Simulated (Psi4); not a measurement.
# CH4FSi (SMILES C[SiH]F) at UPBE/aug-cc-pVDZ

What is the vertical electron affinity of CH4FSi at UPBE/aug-cc-pVDZ? 

The calculation is run with Psi4 1.11.

2 further runs of the same task are left out: 2 set aside as unsound or not needed. Runs told in other sessions of the task aren't counted.

## (1) The structure to begin with

CH4FSi has 7 atoms, charge 0, and is taken as a doublet. SMILES: `C[SiH]F`. The coordinates come from a PBE0-D4/def2-TZVP relaxation.

Bond lengths: C1–Si2 1.864 Å, Si2–F3 1.609 Å, C1–H4 1.091 Å, C1–H5 1.093 Å, C1–H6 1.094 Å, Si2–H7 1.494 Å. Angles: C1–Si2–F3 108.7°, C1–Si2–H7 111.7°, F3–Si2–H7 106.7°, Si2–C1–H4 111.5°, Si2–C1–H5 109.9°, Si2–C1–H6 110.0°, H4–C1–H5 108.4°, H4–C1–H6 108.5°, H5–C1–H6 108.5°.

## (2) A single-point energy at UPBE/aug-cc-pVDZ

File calc.inp:

```
memory 2200 MB

molecule {
  0 2
  C     -0.653500     0.389500    -0.298000
  Si     0.917400    -0.594100    -0.104100
  F      0.640700    -1.812800     0.909600
  H     -1.444900    -0.207800    -0.754100
  H     -0.470200     1.260900    -0.931700
  H     -1.000700     0.738300     0.679600
  H      2.011300     0.226000     0.498700
  units angstrom
  symmetry c1
  no_reorient
  no_com
}

set globals {
  basis aug-cc-pVDZ
  reference uks
  puream true
  e_convergence 1e-09
  d_convergence 1e-08
  scf_type pk
  dft_radial_points 99
  dft_spherical_points 590
  maxiter 100
}

energy_value, wavefunction = energy("pbe", return_wfn=True)
oeprop(wavefunction, "QUADRUPOLE", "LOWDIN_CHARGES", "MULLIKEN_CHARGES")
print_variables()
```

On the command line:

```console
$ psi4 -i calc.inp -o calc.out -n 1
```

calc.out:

```text
[...]
  Running in c1 symmetry.
[...]
  Nuclear repulsion =  106.882451970993884
[...]
  Multiplicity = 2
[...]
  Nalpha       = 17
  Nbeta        = 16
[...]
    Number of basis functions: 109
[...]
   @UKS iter   1:  -429.12247874086989   -8.57039e-02   8.58849e-03 DIIS/ADIIS
[...]
   @UKS iter  13:  -429.56371974265772   -6.25278e-13   4.26337e-09 DIIS
[...]
   @S^2 Observed:                7.514807053E-01
[...]
    Orbital Energies [Eh]
    ---------------------
    Alpha Occupied:
       1A    -65.474015     2A    -24.275917     3A     -9.898852
       4A     -5.099717     5A     -3.513848     6A     -3.512283
       7A     -3.508470     8A     -1.088996     9A     -0.652724
      10A     -0.486160    11A     -0.402507    12A     -0.391009
      13A     -0.380237    14A     -0.369194    15A     -0.361937
      16A     -0.294524    17A     -0.181747
    Alpha Virtual:
      18A     -0.025648    19A     -0.022373    20A      0.001854
      21A      0.013233    22A      0.023661    23A      0.028010
      24A      0.044030    25A      0.055009    26A      0.063922
[...]
  @UKS Final Energy:  -429.56371974265772
   => Energetics <=
    Nuclear Repulsion Energy =            106.8824519709938841
    One-Electron Energy =                -806.3522874527202475
    Two-Electron Energy =                 307.8898889817531312
    DFT Exchange-Correlation Energy =     -37.9837732426844994
    Empirical Dispersion Energy =           0.0000000000000000
    VV10 Nonlocal Energy =                  0.0000000000000000
    Total Energy =                       -429.5637197426577245
  UHF NO Occupations:
  HONO-2 :   15  A 1.9998242
  HONO-1 :   16  A 1.9995554
[...]
 Multipole Moments:
 ------------------------------------------------------------------------------------
     Multipole            Electronic (a.u.)      Nuclear  (a.u.)        Total (a.u.)
 ------------------------------------------------------------------------------------
 L = 1.  Multiply by 2.5417464519 to convert [e a0] to [Debye]
 Dipole X            :        -26.3162863           26.0487408           -0.2675455
 Dipole Y            :         38.8876563          -38.3202443            0.5674120
 Dipole Z            :         -8.6500007            8.3781008           -0.2718999
 Magnitude           :                                                    0.6837152
 L = 2.  Multiply by 1.3450342976 to convert [e a0^2] to [Debye ang]
 Quadrupole XX       :       -110.2255149           90.6875941          -19.5379209
 Quadrupole XY       :         72.7484080          -72.0914029            0.6570051
[...]
  Mulliken Charges: (a.u.)
   Center  Symbol    Alpha    Beta     Spin     Total
       1     C     2.68358  2.64370  0.03988  0.67272
       2    SI     7.23422  6.35970  0.87452  0.40607
       3     F     4.76662  4.76082  0.00580 -0.52744
       4     H     0.62918  0.63385 -0.00467 -0.26303
       5     H     0.65399  0.66254 -0.00855 -0.31653
       6     H     0.64839  0.62375  0.02464 -0.27214
       7     H     0.38402  0.31563  0.06839  0.30035
   Total alpha = 17.00000, Total beta = 16.00000, Total charge = -0.00000
  Lowdin Charges: (a.u.)
[...]
```

Wall time 26 s (1 thread of AMD EPYC 9R45 (Zen 5), shared host); peak memory 0.98 GiB.

## (3) The singlet anion: energy and gradient at PBE/aug-cc-pVDZ

File ch4fsi.json:

```json
{
 "schema_name": "qcschema_input",
 "schema_version": 1,
 "molecule": {
  "schema_name": "qcschema_molecule",
  "schema_version": 2,
  "symbols": ["C", "Si", "F", "H", "H", "H", "H"],
  "geometry": [-1.23493602, 0.73604833, -0.56313839, 1.73363475, -1.12268629, -0.19672049, 1.21074753, -3.42569552, 1.71889488, -2.73046528, -0.39268509, -1.42504247, -0.88854922, 2.38275567, -1.76065783, -1.89104893, 1.3951848, 1.28425787, 3.80080615, 0.4270781, 0.94240642],
  "molecular_charge": -1,
  "molecular_multiplicity": 1,
  "fix_symmetry": "c1"
 },
 "driver": "gradient",
 "model": {
  "method": "pbe",
  "basis": "aug-cc-pVDZ"
 },
 "keywords": {
  "puream": true,
  "e_convergence": 1e-09,
  "d_convergence": 1e-08,
  "scf_type": "pk",
  "dft_radial_points": 99,
  "dft_spherical_points": 590
 }
}
```

On the command line:

```console
$ psi4 --qcschema ch4fsi.json -n 1 --memory 2200MB
```

stdout:

```text
[...]
  Running in c1 symmetry.
[...]
  Nuclear repulsion =  106.882452003914793
[...]
  Multiplicity = 1
[...]
  Nalpha       = 17
  Nbeta        = 17
[...]
    Number of basis functions: 109
[...]
   @RKS iter   1:  -428.99832623884629    3.84486e-02   9.36209e-03 ADIIS/DIIS
[...]
   @RKS iter  14:  -429.58595162898155   -2.67164e-12   1.76827e-09 DIIS
[...]
    Orbital Energies [Eh]
    ---------------------
    Doubly Occupied:
       1A    -65.235430     2A    -24.075160     3A     -9.713069
       4A     -4.862508     5A     -3.277303     6A     -3.272961
       7A     -3.270798     8A     -0.890265     9A     -0.466577
      10A     -0.282068    11A     -0.209736    12A     -0.201413
      13A     -0.183718    14A     -0.180272    15A     -0.167596
      16A     -0.094682    17A      0.062508
[...]
  @RKS Final Energy:  -429.58595162898155
   => Energetics <=
    Nuclear Repulsion Energy =            106.8824520039147927
    One-Electron Energy =                -813.1596675384992068
    Two-Electron Energy =                 314.8589640468450170
    DFT Exchange-Correlation Energy =     -38.1677001412421220
    Empirical Dispersion Energy =           0.0000000000000000
    VV10 Nonlocal Energy =                  0.0000000000000000
    Total Energy =                       -429.5859516289815474
[...]
 Multipole Moments:
 ------------------------------------------------------------------------------------
     Multipole            Electronic (a.u.)      Nuclear  (a.u.)        Total (a.u.)
 ------------------------------------------------------------------------------------
 L = 1.  Multiply by 2.5417464519 to convert [e a0] to [Debye]
 Dipole X            :          1.9593521           -2.7379416           -0.7785895
 Dipole Y            :         -5.2836898            5.5794419            0.2957521
 Dipole Z            :          3.0621328           -1.7976209            1.2645119
 Magnitude           :                                                    1.5141536
[...]
  -Total Gradient:
     Atom            X                  Y                   Z
    ------   -----------------  -----------------  -----------------
       1        0.008950317543    -0.008629501789    -0.014115986013
       2       -0.035850710690    -0.008806507812     0.091904842289
       3        0.016552199158     0.043381518594    -0.054714502726
       4        0.003995328962     0.005072614454     0.003927555626
       5       -0.002664584887    -0.006888968314     0.006000938720
       6        0.012243308471    -0.008715299684    -0.012815131313
       7       -0.003180497556    -0.015411605613    -0.020129893564
[...]
```

The result, in JSON:

```text
{
 "driver": "gradient",
 "model": {
  "method": "pbe",
  "basis": "aug-cc-pVDZ"
 },
 "success": true,
 "return_result": [0.008950317542515893, -0.008629501789218397, -0.014115986012907608, -0.03585071069020773, -0.008806507812419984, 0.09190484228871151, 0.016552199157707545, 0.04338151859422769, -0.05471450272626459, 0.00399532896155072, 0.005072614453784471, 0.0039275556257103855, -0.002664584887372885, -0.006888968314491317, 0.0060009387204730535, 0.012243308470995126, -0.008715299683719514, -0.012815131313333575, -0.0031804975561462723, -0.015411605613102189, -0.020129893563930613],
 "properties": {
  "calcinfo_nbasis": 109,
  "calcinfo_nmo": 109,
  "calcinfo_nalpha": 17,
  "calcinfo_nbeta": 17,
  "calcinfo_natom": 7,
  "nuclear_repulsion_energy": 106.88245200391479,
  "return_energy": -429.58595162898155,
  "return_gradient": [0.008950317542515893, -0.008629501789218397, -0.014115986012907608, -0.03585071069020773, -0.008806507812419984, 0.09190484228871151, 0.016552199157707545, 0.04338151859422769, -0.05471450272626459, 0.00399532896155072, 0.005072614453784471, 0.0039275556257103855, -0.002664584887372885, -0.006888968314491317, 0.0060009387204730535, 0.012243308470995126, -0.008715299683719514, -0.012815131313333575, -0.0031804975561462723, -0.015411605613102189, -0.020129893563930613],
  "scf_one_electron_energy": -813.1596675384992,
  "scf_two_electron_energy": 314.858964046845,
  "scf_xc_energy": -38.16770014124212,
  "scf_dipole_moment": [-0.7785895235648468, 0.29575207091290245, 1.2645118578065406],
  "scf_total_energy": -429.58595162898155,
  "scf_total_gradient": [0.008950317542515893, -0.008629501789218397, -0.014115986012907608, -0.03585071069020773, -0.008806507812419984, 0.09190484228871151, 0.016552199157707545, 0.04338151859422769, -0.05471450272626459, 0.00399532896155072, 0.005072614453784471, 0.0039275556257103855, -0.002664584887372885, -0.006888968314491317, 0.0060009387204730535, 0.012243308470995126, -0.008715299683719514, -0.012815131313333575, -0.0031804975561462723, -0.015411605613102189, -0.020129893563930613],
  "scf_iterations": 14
 }
}
```

It took 26 s on 1 thread of AMD EPYC 9R45 (Zen 5), shared host; peak memory 0.99 GiB.

## (4) What came out

At UPBE/aug-cc-pVDZ:

```
                                                            quantity          value
                                        doublet CH4FSi: total energy  -429.56372 Eh
                                       doublet CH4FSi: dipole moment         1.74 D
                  doublet CH4FSi: HOMO energy (highest over α and β)       -4.95 eV
                   doublet CH4FSi: LUMO energy (lowest over α and β)       -3.16 eV
                                                doublet CH4FSi: ⟨S²⟩          0.751
                                         singlet anion: total energy  -429.58595 Eh
                                          singlet anion: HOMO energy        1.70 eV
                                          singlet anion: LUMO energy        2.54 eV
singlet anion: HOMO–LUMO gap (to an unbound level, set by the basis)        0.84 eV
                             singlet anion: largest force on an atom     5.093 eV/Å
                   vertical electron affinity (to the singlet anion)       0.605 eV
```

What this shows: At fixed nuclei the extra electron is bound by 0.60 eV (14.0 kcal/mol). With no_com the log's rotational constants are taken about the origin, not the centre of mass, so they aren't the molecule's. The HOMO (singlet anion) lies at positive energy, 1.70 eV, from the functional's self-interaction, a short basis or an electron that isn't bound; only total energies against the neutral tell.
